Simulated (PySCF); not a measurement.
# N2H3 (hydrazinyl radical): levels of theory compared

Aim: a comparison of 6 runs (UHF/STO-3G, UHF/3-21G, UB3LYP/6-31G*, UM06-2X/def2-TZVP, UM06-L/def2-TZVP, USCS-MP2/def2-TZVP) of N2H3 (hydrazinyl radical). The job is set up through a Python script.

Program for the calculation: PySCF 2.14.0.

2 further runs of the same task are left out: 2 set aside as unsound or not needed. Runs told in other sessions of the task aren't counted.

### 1 The system as given

N2H3: 5 atoms, total charge 0, spin state doublet. As SMILES, `[NH]N`. The shape is that of a GFN2-xTB optimisation. This is one conformer, not always the lowest.

Bond lengths: N1–N2 1.335 Å, N1–H3 1.020 Å, N2–H4 1.011 Å, N2–H5 1.017 Å. Angles: N1–N2–H4 112.8°, N1–N2–H5 121.7°, N2–N1–H3 109.8°, H4–N2–H5 116.1°.

### 2 The energy at UHF/STO-3G (run 1)

Contents of input.py:

```python
from pyscf import gto, scf

system = gto.M(
    atom='''
N   -0.174970  -0.805480   0.447260
N   -0.126270   0.251970  -0.365880
H    0.751750  -0.989150   0.831090
H   -1.043070   0.577800  -0.638700
H    0.592550   0.964850  -0.273770
''',
    verbose=3,
    charge=0,
    spin=1,
    max_memory=1860,
    basis='sto-3g',
)

myscf = scf.UHF(system)
myscf.conv_tol = 1e-10
myscf.kernel()
if not myscf.converged:
    myscf = myscf.newton().run(myscf.mo_coeff, myscf.mo_occ)

energy = myscf.e_tot
print('E = %.10f Eh' % energy)
```

Launch:

```console
$ OMP_NUM_THREADS=1 python input.py
```

Log:

```text
converged SCF energy = -109.14228376851  <S^2> = 0.75526581  2S+1 = 2.0052589
E = -109.1422837685 Eh
```

It took 0.69 s on 1 thread of Arm Neoverse V1, shared host; peak memory 0.099 GiB.

### 3 The energy at UHF/3-21G (run 2)

Contents of job.py:

```python
from pyscf import gto, scf

system = gto.M(
    atom='''
N   -0.174970  -0.805480   0.447260
N   -0.126270   0.251970  -0.365880
H    0.751750  -0.989150   0.831090
H   -1.043070   0.577800  -0.638700
H    0.592550   0.964850  -0.273770
''',
    basis='3-21g',
    spin=1,
    verbose=4,
    charge=0,
    max_memory=1860,
)

calc0 = scf.UHF(system)
calc0.conv_tol = 1e-10
calc0.kernel()
if not calc0.converged:
    calc0 = calc0.newton().run(calc0.mo_coeff, calc0.mo_occ)

energy = calc0.e_tot
print('Final energy', energy)
```

Launch:

```console
$ OMP_NUM_THREADS=1 python job.py
```

Log:

```text
PySCF version 2.14.0

[INPUT] num. atoms = 5
[INPUT] num. electrons = 17
[INPUT] charge = 0
[INPUT] spin (= nelec alpha-beta = 2S) = 1
[INPUT] symmetry False subgroup None
[INPUT] Mole.unit = angstrom
[INPUT] Symbol           X                Y                Z      unit          X                Y                Z       unit  Magmom
[INPUT]  1 N     -0.174970000000  -0.805480000000   0.447260000000 AA   -0.330645380015  -1.522136598815   0.845198906473 Bohr   0.0
[INPUT]  2 N     -0.126270000000   0.251970000000  -0.365880000000 AA   -0.238615717749   0.476154291607  -0.691412994456 Bohr   0.0
[INPUT]  3 H      0.751750000000  -0.989150000000   0.831090000000 AA    1.420601614142  -1.869222596114   1.570532484865 Bohr   0.0
[INPUT]  4 H     -1.043070000000   0.577800000000  -0.638700000000 AA   -1.971116628750   1.091883754774  -1.206968075760 Bohr   0.0
[INPUT]  5 H      0.592550000000   0.964850000000  -0.273770000000 AA    1.119757215111   1.823302251287  -0.517350321122 Bohr   0.0

[... 88 lines left out ...]
converged SCF energy = -109.945519333935  <S^2> = 0.75794332  2S+1 = 2.0079276
Final energy -109.94551933393512
```

Wall time 0.72 s (1 thread of Arm Neoverse V1, shared host); peak memory 0.099 GiB.

Runs 3 to 5 aren't shown in full; the table further down has their settings and results.

### 4 A single-point energy at USCS-MP2/def2-TZVP (run 6)

Contents of job.py:

```python
from pyscf import gto, scf, mp

system = gto.M(
    atom='''
N     -0.330645    -1.522137     0.845199
N     -0.238616     0.476154    -0.691413
H      1.420602    -1.869223     1.570532
H     -1.971117     1.091884    -1.206968
H      1.119757     1.823302    -0.517350
''',
    charge=0,
    max_memory=1860,
    verbose=3,
    unit='bohr',
    basis='def2-tzvp',
    spin=1,
)

mf = scf.UHF(system)
mf.conv_tol = 1e-10
mf.kernel()
if not mf.converged:
    mf = mf.newton().run(mf.mo_coeff, mf.mo_occ)

pt = mp.MP2(mf, frozen=2).run()
etot = mf.e_tot + 1.2 * pt.e_corr_os + pt.e_corr_ss / 3
print('Final energy', etot)
```

Launch:

```console
$ OMP_NUM_THREADS=1 python job.py
```

Log:

```text
converged SCF energy = -110.622956575292  <S^2> = 0.76573552  2S+1 = 2.0156741
E(UMP2) = -111.012795060144  E_corr = -0.389838484851958
E(SCS-UMP2) = -111.008418576409  E_corr = -0.385462001117144
Final energy -111.00841857640935
```

It took 2.5 s on 1 thread of Arm Neoverse V1, shared host; peak memory 0.17 GiB.

### 5 Overview of the runs

| run | level | integration grid | frozen core orbitals | energy (Eh) | dipole moment (D) of the reference | HOMO energy (eV) | LUMO energy (eV) | wall time |
| --- | --- | --- | --- | --- | --- | --- | --- | --- |
| 1 | UHF/STO-3G | – | – | -109.142284 | 2.12 | -7.50 | 9.61 | 0.69 s |
| 2 | UHF/3-21G | – | – | -109.945519 | 2.56 | -9.20 | 5.98 | 0.72 s |
| 3 | UB3LYP/6-31G* (spherical functions) | 5 | – | -111.219279 | 2.61 | -4.61 | -0.38 | 6.3 s |
| 4 | UM06-2X/def2-TZVP | 5 | – | -111.220561 | 2.64 | -6.76 | 0.29 | 40 s |
| 5 | UM06-L/def2-TZVP | 5 | – | -111.254391 | 2.57 | -3.89 | -1.67 | 35 s |
| 6 | USCS-MP2/def2-TZVP | – | 2 | -111.008419 | 2.39 | -9.65 | 3.52 | 2.5 s |

### 6 Outcome

| quantity | value |
| --- | --- |
| run 6: total energy | -111.00842 Eh |
| run 6: dipole moment (Hartree–Fock density) | 2.39 D |
| run 6: HOMO energy (Hartree–Fock orbitals) (highest over α and β) | -9.65 eV |
| run 6: LUMO energy (Hartree–Fock orbitals) (lowest over α and β) | 3.52 eV |
| run 6: correlation energy (2 core orbitals frozen) | -385.5 mEh |
| run 6: ⟨S²⟩ of the reference determinant | 0.766 |

What this shows: Over runs 1, 2, 3, 4, 5 the dipole moment (its size) runs from 2.12 D (UHF/STO-3G) to 2.64 D (UM06-2X/def2-TZVP). The two ends differ in method and basis. Totals of different functionals can't be ranked against each other. In run 1 the basis is minimal, so the values are rough. All runs together took 85 s, the longest 40 s.
